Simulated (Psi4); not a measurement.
# triplet C3H5N at 4 levels

Wanted: a comparison of 4 runs (UHF/3-21G, U-wB97X-V/cc-pVDZ, UHSE06/cc-pVDZ, UTPSSh/cc-pVDZ) of triplet C3H5N. 

Program for the calculation: Psi4 1.11.

## 1. The molecule

C3H5N: 9 atoms, total charge 0, spin state triplet. SMILES of the parent species: `[C-]#[N+]CC`. The shape is that of a PBE0-D4/def2-TZVP optimisation. That shape belongs to the parent species and isn't relaxed for this state.

Bond lengths: C1–N2 1.165 Å, N2–C3 1.417 Å, C3–C4 1.518 Å, C3–H5 1.093 Å, C3–H6 1.093 Å, C4–H7 1.091 Å, C4–H8 1.091 Å, C4–H9 1.091 Å. Some angles: C1–N2–C3 178.6°, N2–C3–C4 111.8°, N2–C3–H5 108.0°, N2–C3–H6 108.0°, C4–C3–H5 110.8°, C4–C3–H6 110.8°, C3–C4–H7 110.8°, C3–C4–H8 110.8°, C3–C4–H9 109.7°, H5–C3–H6 107.3°.

## 2. Energy and forces at UHF/3-21G (run 1)

job.py

```python
import psi4

psi4.set_memory(1600000000)
psi4.set_num_threads(1)
psi4.core.set_output_file('psi4.out', False)

m = psi4.geometry("""
0 3
C      1.232650     0.046730    -2.266050
N      0.858980     0.253530    -1.182610
C      0.382160     0.480090     0.131970
C     -0.724640    -0.489270     0.504440
H      1.227830     0.386240     0.818170
H      0.029280     1.513070     0.189220
H     -0.368360    -1.519080     0.457970
H     -1.572560    -0.386940    -0.173920
H     -1.065320    -0.284360     1.520790
units angstrom
symmetry c1
""")

options = {'basis': '3-21G', 'reference': 'uhf', 'puream': True, 'e_convergence': 1e-09, 'd_convergence': 1e-08, 'scf_type': 'pk', 'maxiter': 100}
psi4.set_options(options)

e, wfn = psi4.gradient('scf', return_wfn=True)
psi4.oeprop(wfn, 'WIBERG_LOWDIN_INDICES', 'LOWDIN_CHARGES', 'QUADRUPOLE', title='SCF')
print('gradient / Eh bohr^-1')
print(e.np.round(6))
print(f'energy = {wfn.energy():.10f} Eh')
```

Launch:

```sh
$ python job.py
```

psi4.out:

```text
[...]
  Running in c1 symmetry.
[...]
  Nuclear repulsion =  105.715644660212362
[...]
  Multiplicity = 3
[...]
  Nalpha       = 16
  Nbeta        = 14
[...]
    Number of basis functions: 46
[...]
   @UHF iter   1:  -169.71766768237833   -7.19383e-01   6.45785e-03 ADIIS/DIIS
[...]
   @UHF iter  18:  -169.78735309942874   -1.05160e-12   4.49106e-09 DIIS
[...]
   @S^2 Observed:                2.159549322E+00
[...]
  @UHF Final Energy:  -169.78735309942874
   => Energetics <=
    Nuclear Repulsion Energy =            105.7156446602123623
    One-Electron Energy =                -437.8052354935407493
    Two-Electron Energy =                 162.3022377338996307
    Total Energy =                       -169.7873530994287421
  UHF NO Occupations:
  HONO-2 :   14  A 1.9192762
  HONO-1 :   15  A 1.0000000
[...]
  -Total Gradient:
     Atom            X                  Y                   Z
    ------   -----------------  -----------------  -----------------
       1       -0.042736702138     0.025895413221     0.127914135345
       2        0.036651855167    -0.029046339624    -0.121944560276
       3       -0.008312132277    -0.007203512159     0.002919725429
       4        0.013584055336     0.008496359523    -0.010654363590
       5        0.005427609858    -0.000475993359     0.002289695352
       6       -0.001128071009     0.005689584272    -0.001149752522
       7        0.001035806703    -0.005693872565     0.000187561930
       8       -0.004974824365    -0.000043610993    -0.002966367631
       9        0.000452402725     0.002381971684     0.003403925963
[...]
```

The script printed:

```text
gradient / Eh bohr^-1
[[-4.27370e-02  2.58950e-02  1.27914e-01]
 [ 3.66520e-02 -2.90460e-02 -1.21945e-01]
 [-8.31200e-03 -7.20400e-03  2.92000e-03]
 [ 1.35840e-02  8.49600e-03 -1.06540e-02]
 [ 5.42800e-03 -4.76000e-04  2.29000e-03]
 [-1.12800e-03  5.69000e-03 -1.15000e-03]
 [ 1.03600e-03 -5.69400e-03  1.88000e-04]
 [-4.97500e-03 -4.40000e-05 -2.96600e-03]
 [ 4.52000e-04  2.38200e-03  3.40400e-03]]
energy = -169.7873530994 Eh
```

Wall time 2.2 s (1 thread of Intel Xeon Platinum 8375C at 2.90GHz (Ice Lake), shared host); peak memory 0.19 GiB.

## 3. The energy at U-wB97X-V/cc-pVDZ (run 2)

job.dat

```
memory 1.6 GB

molecule {
  0 3
  C      1.232650     0.046730    -2.266050
  N      0.858980     0.253530    -1.182610
  C      0.382160     0.480090     0.131970
  C     -0.724640    -0.489270     0.504440
  H      1.227830     0.386240     0.818170
  H      0.029280     1.513070     0.189220
  H     -0.368360    -1.519080     0.457970
  H     -1.572560    -0.386940    -0.173920
  H     -1.065320    -0.284360     1.520790
  units angstrom
  symmetry c1
}

set reference uks
set puream true
set e_convergence 1e-09
set d_convergence 1e-08
set scf_type pk
set dft_radial_points 99
set dft_spherical_points 590
set maxiter 100

energy_value, wavefunction = energy('wb97x-v/cc-pVDZ', return_wfn=True)
print_variables()
```

Launch:

```sh
$ psi4 -i job.dat -o job.out -n 1
```

job.out:

```text
[...]
  Running in c1 symmetry.
[...]
  Nuclear repulsion =  105.715644660212362
[...]
  Multiplicity = 3
[...]
  Nalpha       = 16
  Nbeta        = 14
[...]
    Number of basis functions: 81
[...]
   @UKS iter   1:  -171.61902586590531   -4.71420e-01   6.35576e-03 DIIS/ADIIS
[...]
   @UKS iter  16:  -171.75985434046007   -2.40448e-11   9.63211e-09 DIIS
[...]
   @S^2 Observed:                2.013568942E+00
[...]
  @UKS Final Energy:  -171.75985434046007
   => Energetics <=
    Nuclear Repulsion Energy =            105.7156446602123623
    One-Electron Energy =                -439.3750041252629899
    Two-Electron Energy =                 178.9649836528226672
    DFT Exchange-Correlation Energy =     -17.1845909279755382
    Empirical Dispersion Energy =           0.0000000000000000
    VV10 Nonlocal Energy =                  0.1191123997434205
    Total Energy =                       -171.7598543404600662
[...]
 Multipole Moments:
 ------------------------------------------------------------------------------------
     Multipole            Electronic (a.u.)      Nuclear  (a.u.)        Total (a.u.)
 ------------------------------------------------------------------------------------
 L = 1.  Multiply by 2.5417464519 to convert [e a0] to [Debye]
 Dipole X            :          3.2369687           -3.4250241           -0.1880554
 Dipole Y            :          0.6723612           -0.5891335            0.0832278
 Dipole Z            :         -4.9647477            5.4722932            0.5075455
 Magnitude           :                                                    0.5476259
[...]
```

Wall time 3.6 min (1 thread of Intel Xeon Platinum 8375C at 2.90GHz (Ice Lake), shared host); peak memory 0.95 GiB.

Run 3 isn't shown in full; the table further down has it.

## 4. A single-point energy at UTPSSh/cc-pVDZ (run 4)

c3h5n.json

```json
{
 "schema_name": "qcschema_input",
 "schema_version": 1,
 "molecule": {
  "schema_name": "qcschema_molecule",
  "schema_version": 2,
  "symbols": ["C", "N", "C", "C", "H", "H", "H", "H", "H"],
  "geometry": [2.32937091, 0.0883069, -4.28221388, 1.62323695, 0.47910226, -2.23480901, 0.72217774, 0.90723862, 0.24938716, -1.36937114, -0.9245863, 0.95325345, 2.32026243, 0.72988782, 1.54611722, 0.05533118, 2.85928791, 0.35757398, -0.69609952, -2.87064516, 0.86543787, -2.97170771, -0.73121063, -0.32866117, -2.01316304, -0.53736252, 2.87387659],
  "molecular_charge": 0,
  "molecular_multiplicity": 3,
  "fix_symmetry": "c1",
  "fix_com": true,
  "fix_orientation": true
 },
 "driver": "energy",
 "model": {
  "method": "tpssh",
  "basis": "cc-pVDZ"
 },
 "keywords": {
  "reference": "uks",
  "puream": true,
  "e_convergence": 1e-09,
  "d_convergence": 1e-08,
  "scf_type": "pk",
  "dft_radial_points": 99,
  "dft_spherical_points": 590,
  "maxiter": 100,
  "scf_properties": ["QUADRUPOLE", "LOWDIN_CHARGES", "WIBERG_LOWDIN_INDICES"]
 }
}
```

Launch:

```sh
$ psi4 --qcschema c3h5n.json -n 1 --memory 1600MB
```

stdout:

```text
[...]
  Running in c1 symmetry.
[...]
  Nuclear repulsion =  105.715644705190613
[...]
  Multiplicity = 3
[...]
  Nalpha       = 16
  Nbeta        = 14
[...]
    Number of basis functions: 81
[...]
   @UKS iter   1:  -171.50470339148461   -8.55313e-02   9.82725e-03 ADIIS/DIIS
[...]
   @UKS iter  16:  -171.83611410719925   -1.47224e-11   9.89398e-09 DIIS
[...]
   @S^2 Observed:                2.019037361E+00
[...]
  @UKS Final Energy:  -171.83611410719925
   => Energetics <=
    Nuclear Repulsion Energy =            105.7156447051906127
    One-Electron Energy =                -439.4910909353401962
    Two-Electron Energy =                 184.6133402380926611
    DFT Exchange-Correlation Energy =     -22.6740081151423496
    Empirical Dispersion Energy =           0.0000000000000000
    VV10 Nonlocal Energy =                  0.0000000000000000
    Total Energy =                       -171.8361141071992506
[...]
 Multipole Moments:
 ------------------------------------------------------------------------------------
     Multipole            Electronic (a.u.)      Nuclear  (a.u.)        Total (a.u.)
 ------------------------------------------------------------------------------------
 L = 1.  Multiply by 2.5417464519 to convert [e a0] to [Debye]
 Dipole X            :        -18.3241507           18.1503471           -0.1738037
 Dipole Y            :         -3.1451154            3.2294286            0.0843132
 Dipole Z            :         29.2891597          -28.8067582            0.4824015
 Magnitude           :                                                    0.5196418
 L = 2.  Multiply by 1.3450342976 to convert [e a0^2] to [Debye ang]
 Quadrupole XX       :       -103.0516305           84.1355144          -18.9161161
 Quadrupole XY       :        -26.0584016           25.3105450           -0.7478566
[...]
```

The result, in JSON:

```text
{
 "driver": "energy",
 "model": {
  "method": "tpssh",
  "basis": "cc-pVDZ"
 },
 "success": true,
 "return_result": -171.83611410719925,
 "properties": {
  "calcinfo_nbasis": 81,
  "calcinfo_nmo": 81,
  "calcinfo_nalpha": 16,
  "calcinfo_nbeta": 14,
  "calcinfo_natom": 9,
  "nuclear_repulsion_energy": 105.71564470519061,
  "return_energy": -171.83611410719925,
  "scf_one_electron_energy": -439.4910909353402,
  "scf_two_electron_energy": 184.61334023809266,
  "scf_xc_energy": -22.67400811514235,
  "scf_dipole_moment": [-0.17380369942405594, 0.08431315057190503, 0.4824014518796922],
  "scf_total_energy": -171.83611410719925,
  "scf_iterations": 16
 }
}
```

Run time: 2 min. Hardware: 1 thread of Intel Xeon Platinum 8375C at 2.90GHz (Ice Lake), shared host; peak memory 1 GiB.

## 5. Overview of the runs

```
run              level      task         integration grid  energy (Eh)  dipole moment (D)  HOMO energy (eV)   ⟨S²⟩  wall time
  1          UHF/3-21G  gradient                        –  -169.787353               1.14             -5.73  2.160      2.2 s
  2  U-wB97X-V/cc-pVDZ    energy  99 radial × 590 angular  -171.759854               1.39             -4.68  2.014    3.6 min
  3     UHSE06/cc-pVDZ  gradient  99 radial × 590 angular  -171.628296               1.29             -2.03  2.020    1.8 min
  4     UTPSSh/cc-pVDZ    energy  99 radial × 590 angular  -171.836114               1.32             -1.72  2.019      2 min
```

## 6. Outcome

| quantity | value |
| --- | --- |
| run 4: total energy | -171.83611 Eh |
| run 4: dipole moment | 1.32 D |
| run 4: HOMO energy (highest over α and β) | -1.72 eV |
| run 4: ⟨S²⟩ | 2.019 |

**Reading.** The dipole moment (its size) runs from 1.14 D (UHF/3-21G) to 1.39 D (U-wB97X-V/cc-pVDZ). The two ends differ in method and basis. Totals of different functionals can't be ranked against each other. Spin contamination of the reference: run 1 ⟨S²⟩ = 2.16. All runs together took 7.6 min, the longest 3.6 min.
